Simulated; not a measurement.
Input:

Input:
```yaml
crystal:
  periodic: [false, false, false]
  atoms:
    - {symbol: C, position_ang: [0.11024116, 0.06590209, 0.32628565]}
    - {symbol: C, position_ang: [-0.13743074, -0.05229680, 1.54461501]}
    - {symbol: C, position_ang: [0.03000625, -0.00054766, -1.11925553]}
    - {symbol: H, position_ang: [0.00605369, 0.99817219, -1.56053825]}
    - {symbol: H, position_ang: [0.86832098, -0.56246323, -1.53665800]}
    - {symbol: H, position_ang: [-0.89127470, -0.51405474, -1.41267451]}
basis:
  gaussian:
    orbitals: def2-TZVPD
hamiltonian:
  xc: {name: PBE0}
magnetization: {spin_polarized: true, initial_magnetization: 1}
output: {forces: true}
```

**Question.** What final total energy does it print?

**Answer.** -115.82634 Eh (PBE0/def2-TZVPD). The basis has 138 functions.

It need not be the lowest isomer of its formula.
